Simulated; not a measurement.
System: litharge SnO. Method: PBE-D4 (plane waves, PAW).

Question: Give the computed interlayer binding energy, layer repeat distance and gap between the layers.

Answer: 
interlayer binding energy: 34.6 meV/Å²
layer repeat distance: 4.736 Å
gap between the layers: 2.420 Å

Spin–orbit coupling is not included. In the PBE-D4 relaxed structure a distance lies near a switch of the dispersion term, which can move the cell, and with it the repeat distance and the gap.

It cost around 2.6 core-minutes (rough) of CPU time.
